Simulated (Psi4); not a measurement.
**PBE0/def2-SVPD run of C2H3B (BH2(CCH))**

Aim: the energy change on altering one bond length of C2H3B (BH2(CCH)) at PBE0/def2-SVPD, from 2 runs. 

Program for the calculation: Psi4 1.11.

**1. The molecule**

The species is C2H3B (6 atoms), meant as a singlet with charge 0. As SMILES, `[H]B([H])C#C`. Geometry: relaxed at GFN2-xTB.

Bond lengths: B1–C4 1.497 Å, C4–C5 1.207 Å, B1–H2 1.170 Å, B1–H3 1.170 Å, C5–H6 1.052 Å. Angles: B1–C4–C5 179.9°, H2–B1–C4 119.5°, H3–B1–C4 119.5°, C4–C5–H6 179.8°, H2–B1–H3 121.0°.

**2. The energy at PBE0/def2-SVPD**

Contents of job.py:

```python
import psi4

psi4.set_memory(1600000000)
psi4.set_num_threads(1)
psi4.set_output_file('output.dat', False)

molecule = psi4.geometry("""
0 1
B      0.568000     0.981560     0.005360
H      1.733690     0.971960     0.100340
H     -0.021130     1.988210    -0.085920
C     -0.181700    -0.313780    -0.000530
C     -0.784880    -1.359230    -0.006870
H     -1.313990    -2.268710    -0.012390
symmetry c1
""")

psi4.set_options({
    'puream': True,
    'e_convergence': 1e-09,
    'd_convergence': 1e-08,
    'scf_type': 'pk',
    'dft_radial_points': 99,
    'dft_spherical_points': 590,
})

result = psi4.energy("pbe0/def2-SVPD")
print(f'total energy {result:.8f} hartree = {result * 27.211386:.5f} eV')
```

Started as:

```bash
$ python job.py
```

output.dat:

```text
[...]
  Running in c1 symmetry.
[...]
  Nuclear repulsion =   47.010411207859988
[...]
  Multiplicity = 1
[...]
  Nalpha       = 10
  Nbeta        = 10
[...]
    Number of basis functions: 84
[...]
   @RKS iter   1:  -102.40871747718673   -6.02174e-01   5.83460e-03 DIIS/ADIIS
[...]
   @RKS iter  10:  -102.56019429488863   -1.50777e-11   7.62272e-09 DIIS
[...]
    Orbital Energies [Eh]
    ---------------------
    Doubly Occupied:
       1A    -10.260132     2A    -10.237386     3A     -6.810221
       4A     -0.781027     5A     -0.600968     6A     -0.538901
       7A     -0.415235     8A     -0.392467     9A     -0.329461
      10A     -0.298714
[...]
  @RKS Final Energy:  -102.56019429488863
   => Energetics <=
    Nuclear Repulsion Energy =             47.0104112078599883
    One-Electron Energy =                -229.2434743648461790
    Two-Electron Energy =                  91.6460686133474951
    DFT Exchange-Correlation Energy =     -11.9731997512499415
    Empirical Dispersion Energy =           0.0000000000000000
    VV10 Nonlocal Energy =                  0.0000000000000000
    Total Energy =                       -102.5601942948886318
[...]
 Multipole Moments:
 ------------------------------------------------------------------------------------
     Multipole            Electronic (a.u.)      Nuclear  (a.u.)        Total (a.u.)
 ------------------------------------------------------------------------------------
 L = 1.  Multiply by 2.5417464519 to convert [e a0] to [Debye]
 Dipole X            :         -0.2614992            0.0735954           -0.1879038
 Dipole Y            :         -0.4541173            0.1311336           -0.3229837
 Dipole Z            :         -0.0001087           -0.0018526           -0.0019613
 Magnitude           :                                                    0.3736712
[...]
```

On the terminal:

```text
total energy -102.56019429 hartree = -2790.80504 eV
```

It took 11 s on 1 thread of AMD EPYC 9R45 (Zen 5), shared host; peak memory 1.1 GiB.

**3. The distorted shape**

Contents of c2h3b.json:

```json
{
  "schema_name": "qcschema_input",
  "schema_version": 1,
  "molecule": {
    "schema_name": "qcschema_molecule",
    "schema_version": 2,
    "symbols": ["B", "H", "H", "C", "C", "H"],
    "geometry": [1.41532739, 2.44757895, 0.01372319, 3.61816223, 2.42943757, 0.19320938, 0.30203304, 4.34987175, -0.15877101, -0.00140029, -0.00025889, 0.0025927, -1.48320824, -2.56857244, -0.01298242, -2.48308123, -4.28724056, -0.02341371],
    "molecular_charge": 0,
    "molecular_multiplicity": 1,
    "fix_symmetry": "c1"
  },
  "driver": "energy",
  "model": {
    "method": "pbe0",
    "basis": "def2-SVPD"
  },
  "keywords": {
    "puream": true,
    "e_convergence": 1e-09,
    "d_convergence": 1e-08,
    "scf_type": "pk",
    "dft_radial_points": 99,
    "dft_spherical_points": 590,
    "scf_properties": ["QUADRUPOLE", "WIBERG_LOWDIN_INDICES", "MAYER_INDICES"]
  }
}
```

Started as:

```bash
$ psi4 --qcschema c2h3b.json -n 1 --memory 1600MB
```

stdout:

```text
[...]
  Running in c1 symmetry.
[...]
  Nuclear repulsion =   42.231043542618266
[...]
  Multiplicity = 1
[...]
  Nalpha       = 10
  Nbeta        = 10
[...]
    Number of basis functions: 84
[...]
   @RKS iter   1:  -102.26661528041640   -8.01287e-01   5.96268e-03 DIIS/ADIIS
[...]
   @RKS iter  12:  -102.43630927510171   -1.08571e-11   3.85681e-09 DIIS
[...]
    Orbital Energies [Eh]
    ---------------------
    Doubly Occupied:
       1A    -10.341389     2A    -10.321583     3A     -6.814797
       4A     -0.726189     5A     -0.632596     6A     -0.525310
       7A     -0.420797     8A     -0.391578     9A     -0.295458
      10A     -0.267847
[...]
  @RKS Final Energy:  -102.43630927510171
   => Energetics <=
    Nuclear Repulsion Energy =             42.2310435426182664
    One-Electron Energy =                -219.4244204190426899
    Two-Electron Energy =                  86.5356420425637083
    DFT Exchange-Correlation Energy =     -11.7785744412409894
    Empirical Dispersion Energy =           0.0000000000000000
    VV10 Nonlocal Energy =                  0.0000000000000000
    Total Energy =                       -102.4363092751017064
[...]
 Multipole Moments:
 ------------------------------------------------------------------------------------
     Multipole            Electronic (a.u.)      Nuclear  (a.u.)        Total (a.u.)
 ------------------------------------------------------------------------------------
 L = 1.  Multiply by 2.5417464519 to convert [e a0] to [Debye]
 Dipole X            :         -0.2502895            0.0189918           -0.2312978
 Dipole Y            :         -0.4336742            0.0364931           -0.3971811
 Dipole Z            :         -0.0001236           -0.0024265           -0.0025501
 Magnitude           :                                                    0.4596281
 L = 2.  Multiply by 1.3450342976 to convert [e a0^2] to [Debye ang]
 Quadrupole XX       :        -57.1436569           42.5554844          -14.5881725
 Quadrupole XY       :        -58.3604838           60.9150499            2.5545662
[...]
```

The result, in JSON:

```text
{
 "driver": "energy",
 "model": {
  "method": "pbe0",
  "basis": "def2-SVPD"
 },
 "success": true,
 "return_result": -102.4363092751017,
 "properties": {
  "calcinfo_nbasis": 84,
  "calcinfo_nmo": 84,
  "calcinfo_nalpha": 10,
  "calcinfo_nbeta": 10,
  "calcinfo_natom": 6,
  "nuclear_repulsion_energy": 42.231043542618266,
  "return_energy": -102.4363092751017,
  "scf_one_electron_energy": -219.4244204190427,
  "scf_two_electron_energy": 86.53564204256371,
  "scf_xc_energy": -11.77857444124099,
  "scf_dipole_moment": [-0.23129778277227186, -0.3971811262485183, -0.002550129714998145],
  "scf_total_energy": -102.4363092751017,
  "scf_iterations": 12
 }
}
```

It took 11 s on 1 thread of AMD EPYC 9R45 (Zen 5), shared host; peak memory 1.1 GiB.

**4. Results**

Level: PBE0/def2-SVPD.

| quantity | value |
| --- | --- |
| first shape: total energy | -102.56019 Eh |
| first shape: dipole moment | 0.95 D |
| first shape: HOMO energy | -8.13 eV |
| first shape: LUMO energy | -2.40 eV |
| first shape: HOMO–LUMO gap | 5.73 eV |
| distorted shape: total energy | -102.43631 Eh |
| distorted shape: dipole moment | 1.17 D |
| distorted shape: HOMO energy | -7.29 eV |
| distorted shape: LUMO energy | -3.29 eV |
| distorted shape: HOMO–LUMO gap | 3.99 eV |
| energy change with the C4–C5 bond stretched from 1.207 to 1.569 Å | 3.371 eV |

With the C4–C5 bond stretched from 1.207 to 1.569 Å the energy rises by 3.37 eV (325 kJ/mol). The first shape isn't relaxed at this level, so the change isn't measured from a minimum.
